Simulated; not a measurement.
C4H8O (`C/C=C\OC`). The species carries charge 0 and has multiplicity 1.

```csv
atom,x (Å),y (Å),z (Å)
C1,-1.4892,0.1154,1.5111
C2,-1.2063,-0.6141,0.2435
C3,-0.1533,-0.4084,-0.5395
O4,0.7894,0.5274,-0.2723
C5,1.9389,0.4562,-1.0808
H6,-2.4250,0.6797,1.4434
H7,-0.6892,0.8160,1.7505
H8,-1.5994,-0.5789,2.3500
H9,-1.9095,-1.3707,-0.0866
H10,-0.0029,-0.9765,-1.4553
H11,2.5764,1.2950,-0.8043
H12,1.6837,0.5378,-2.1439
H13,2.4864,-0.4788,-0.9156
```

(1) List the harmonic frequencies (cm⁻¹, unscaled) at PBE0-D4/def2-TZVP. (Estimate.)

(2) Is this a minimum?

(3) Give the ideal-gas thermochemistry at 298.15 K and 1 bar (rigid rotor, harmonic oscillator; point group C1, symmetry number 1).

(4) And at 400, 500, 600, 800 and 1000 K?

(5) Rotational constants (cm⁻¹)?

## Answers

(1) The program gave: 31, 121, 168, 199, 373, 452, 666, 744, 941, 953, 982, 1055, 1135, 1176, 1180, 1229, 1305, 1388, 1428, 1472, 1480, 1486, 1492, 1498, 1760, 3014, 3039, 3075, 3088, 3144, 3150, 3153, 3199.

(2) Yes, all 33 modes are real.

(3) Zero-point energy 296.5 kJ/mol; H(298) − E = 316.6 kJ/mol; entropy 338.8 J/(mol·K), of which translation 162.2, rotation 106.8, vibration 69.7; G(298) − E = 215.6 kJ/mol. Modes under 100 cm⁻¹ are hindered rotations or soft bends, so the harmonic entropy is rough.

(4) 
```csv
T (K),H − E (kJ/mol),S (J/mol/K),G − E (kJ/mol)
400,327.8,370.9,179.4
500,341.2,400.7,140.8
600,356.7,428.9,99.3
800,393.0,480.9,8.2
1000,434.7,527.4,-92.7
```

(5) 0.5305, 0.0909, 0.08015.

Wall times of runs on this molecule (13 atoms): PBE0-D4/def2-TZVP relaxation, 8 s; PBE0-D4/def2-TZVP vibrational analysis, 59 s. They ran on 4 threads of AMD EPYC 9R45. The hosts were shared, and the program was a development build.
